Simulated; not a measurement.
Born–Oppenheimer molecular dynamics of BClFH (4 atoms, charge 0, multiplicity 1). It starts at the highest image of a converged band. Of that band: Neighbouring images differ by up to 2.1 eV, so the band resolves the path poorly. A vibrational analysis at the climbing image gives one clearly imaginary mode, 824i cm⁻¹: a first-order saddle point.

These are results of an electronic-structure code, RKS PBE0-D4/def2-SVP, not measurements.

```
ensemble                      : NVE (velocity Verlet)
time step                     : 0.5 fs
steps asked                   : 200
starting velocities drawn for : 100 K
seed                          : 8155
```

First frame:

```xyz
4
Properties=species:S:1:pos:R:3
B 0.098 0.000 -0.535
Cl 1.203 0.000 1.678
H 1.278 0.000 0.085
F -1.155 0.000 -0.407
```

(1) How far do the bonds stretch over the last three quarters of this one trajectory? (Pairs bonded in most of those frames.)

Results:

(1) 
```
  bond  mean (Å)  spread (Å)  shortest  longest
 B1–F4     1.261       0.003      1.26     1.27
Cl2–H3     1.309       0.058      1.22     1.42
```

Mean temperature of the second half: 828 K. The conserved energy stayed within 0.31 meV per atom of its start (net change 0.0052 meV per atom), so the integration is sound. The kinetic energy rose, since the run started high on the potential surface and went downhill. It ends in pieces (BF + ClH), so much of that is their flight and rotation, not heat. A run of 0.1 ps of so small a system gives no equilibrium averages. The orbitals stay closed-shell, which can raise the energy where a bond breaks towards radicals; this wasn't checked here.

Time of the run: 2.9 min on 1 thread of Arm Neoverse V2 (shared host), peak memory 0.09 GiB.
